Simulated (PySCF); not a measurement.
# C3H2FO (SMILES O=[C]/C=C/F) at UHF/def2-SVP (density fitting)

Aim: the vertical doublet–quartet gap of C3H2FO at UHF/def2-SVP (density fitting), from 2 runs. Input form: a Python script.

The results are computed with PySCF 2.14.0.

2 further runs of the same task are left out: 2 set aside as unsound or not needed.

## (1) Starting point

The species is C3H2FO (7 atoms), meant as a doublet with charge 0. SMILES: `O=[C]/C=C/F`. The coordinates come from a GFN2-xTB relaxation. This is one conformer, not always the lowest.

Bond lengths: O1–C2 1.166 Å, C2–C3 1.325 Å, C3–C4 1.389 Å, C4–F5 1.346 Å, C3–H6 1.083 Å, C4–H7 1.073 Å. Angles: O1–C2–C3 177.8°, C2–C3–C4 127.7°, C3–C4–F5 118.6°, C2–C3–H6 115.3°, C4–C3–H6 117.0°, C3–C4–H7 127.0°, F5–C4–H7 114.4°.

## (2) The energy at UHF/def2-SVP (density fitting)

calc.py reads:

```python
from pyscf import gto
from pyscf import df

molecule = gto.M(
    atom='''
O   -1.010980  -2.147980   0.987550
C   -0.707920  -1.098670   0.578960
C   -0.406520   0.112670   0.135760
C    0.778270   0.530630  -0.455700
F    0.885440   1.813770  -0.846400
H   -1.185490   0.856020   0.253470
H    1.647190  -0.066440  -0.653640
''',
    spin=1,
    verbose=4,
    basis='def2-svp',
    charge=0,
    max_memory=1860,
)

calc0 = molecule.UHF()
calc0 = calc0.density_fit(auxbasis=df.aug_etb(molecule, beta=2.0))
calc0.conv_tol = 1e-10
calc0.kernel()
if not calc0.converged:
    calc0 = calc0.newton().run(calc0.mo_coeff, calc0.mo_occ)

e_final = calc0.e_tot
print('E(%s) = %.9f' % ('HF', e_final))
```

Launch:

```sh
OMP_NUM_THREADS=1 python calc.py
```

The log of the run:

```text
PySCF version 2.14.0

[... 142 lines left out ...]
converged SCF energy = -288.757577525244  <S^2> = 0.86222793  2S+1 = 2.1092444
E(HF) = -288.757577525
```

Wall time 3.3 s (1 thread of Arm Neoverse V1, shared host); peak memory 0.16 GiB.

## (3) The quartet

job.py reads:

```python
from pyscf import gto, scf
from pyscf import df

system = gto.M(
    atom='''
O     -1.010980    -2.147980     0.987550
C     -0.707920    -1.098670     0.578960
C     -0.406520     0.112670     0.135760
C      0.778270     0.530630    -0.455700
F      0.885440     1.813770    -0.846400
H     -1.185490     0.856020     0.253470
H      1.647190    -0.066440    -0.653640
''',
    max_memory=1860,
    basis='def2-svp',
    charge=0,
    spin=3,
    verbose=3,
)

myscf = scf.UHF(system)
myscf = myscf.density_fit(auxbasis=df.aug_etb(system, beta=2.0))
myscf.conv_tol = 1e-10
myscf.kernel()
if not myscf.converged:
    myscf = myscf.newton().run(myscf.mo_coeff, myscf.mo_occ)

e_final = myscf.e_tot
print('Final energy', e_final)
```

Launch:

```sh
OMP_NUM_THREADS=1 python job.py
```

The log of the run:

```text
WARN: HOMO 0.0153377833919617 >= LUMO -0.28633330629076

converged SCF energy = -288.619620371215  <S^2> = 3.8177245  2S+1 = 4.0337201
Final energy -288.6196203712153
```

Wall time 2.9 s (1 thread of Arm Neoverse V1, shared host); peak memory 0.14 GiB.

## (4) Outcome

Level: UHF/def2-SVP (density fitting).

| quantity | value |
| --- | --- |
| doublet: total energy | -288.75758 Eh |
| doublet: dipole moment | 0.20 D |
| doublet: HOMO energy (highest over α and β) | -8.24 eV |
| doublet: LUMO energy (lowest over α and β) | 2.88 eV |
| doublet: ⟨S²⟩ | 0.862 |
| quartet: total energy | -288.61962 Eh |
| quartet: dipole moment | 1.53 D |
| quartet: HOMO energy (highest over α and β) | -7.46 eV |
| quartet: LUMO energy (lowest over α and β) | -0.86 eV |
| quartet: ⟨S²⟩ | 3.818 |
| vertical energy of the quartet above the doublet | 3.754 eV |

What this shows: At this shape the quartet lies 3.75 eV (362 kJ/mol) above the doublet. ⟨S²⟩ (doublet) is 0.86 where a pure doublet has 0.75: the reference is spin-contaminated.
